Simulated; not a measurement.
Abridged output of a molecular run:

```
Functional definition: HF
1716 factors; integrals over basis functions are off by at most 8.7e-4 eV
mean field evaluation 1: about -8869.4774 eV, gradient 4.7e1 eV
mean field evaluation 2: about -8869.7614 eV, gradient 4.7e1 eV
mean field evaluation 4: about -8874.6384 eV, gradient 5.3e0 eV
mean field evaluation 8: about -8874.7406 eV, gradient 4.5e-1 eV
mean field evaluation 16: about -8874.7423 eV, gradient 2.2e-6 eV
mean field -8874.74225047 eV, -326.1407621884 hartree, gradient 2.2e-6 eV, S^2 0.000000; 0 other end points of the search recorded, 0 dependent functions left out
6 core orbitals not correlated: weight in the atoms' cores, before any rotation towards them, 1.000 or more for the frozen orbitals, at most 0.000 for the correlated occupied ones
reference -8874.74225047 eV, -326.1407621884 hartree; 18, 18 occupied and 260, 260 virtual orbitals, 1716 factors
second order -31.69284090 eV of doubles, -0.00000000 eV of singles
cycle   1  -31.76000773 eV  change   -6.7e-2 eV  update   1.2e-1
cycle   2  -32.48296334 eV  change   -7.2e-1 eV  update   3.4e-2
cycle   3  -32.64981611 eV  change   -1.7e-1 eV  update   1.7e-2
cycle   4  -32.63590223 eV  change    1.4e-2 eV  update   4.0e-3
cycle   5  -32.63538026 eV  change    5.2e-4 eV  update   1.8e-3
cycle   6  -32.63645172 eV  change   -1.1e-3 eV  update   5.5e-4
cycle   7  -32.63617168 eV  change    2.8e-4 eV  update   2.2e-4
cycle   8  -32.63606234 eV  change    1.1e-4 eV  update   8.5e-5
cycle   9  -32.63609445 eV  change   -3.2e-5 eV  update   3.9e-5
perturbative correction -1.31729046 eV, -0.0484095314 hartree
Total energy: -8908.69563538 eV, -327.3885260693 hartree
```

Its atoms:

```xyz
13

C     0.5711    0.3952    1.6960
C     0.3572   -0.3659    0.4301
N     0.9843   -1.4397    0.2020
C    -0.6868    0.1962   -0.5262
N    -0.5227   -0.2778   -1.8371
F    -0.6283    1.6017   -0.4479
H     0.9840    1.3838    1.4845
H     1.2498   -0.1593    2.3409
H    -0.3785    0.5596    2.2137
H     0.6920   -1.8212   -0.7004
H    -1.6881   -0.0689   -0.1680
H    -1.2885   -0.0234   -2.4433
H     0.3546    0.0197   -2.2443
```

Which basis set was used?
A. def2-TZVPP
B. cc-pV(D+d)Z
C. def2-SVPD
D. def2-TZVPPD

A. It gives 284 functions.

Write the keys of the input that set method, charge and spin (a neutral closed shell needs none for the last two).


```yaml
correlation: {method: ccsd_t}
```

Wall-clock time of a run on this molecule (13 atoms): CCSD(T)/def2-TZVPP single point, 6.7 min. It ran on 4 threads of Arm Neoverse V1. The host was shared with other jobs. The program was a development build.
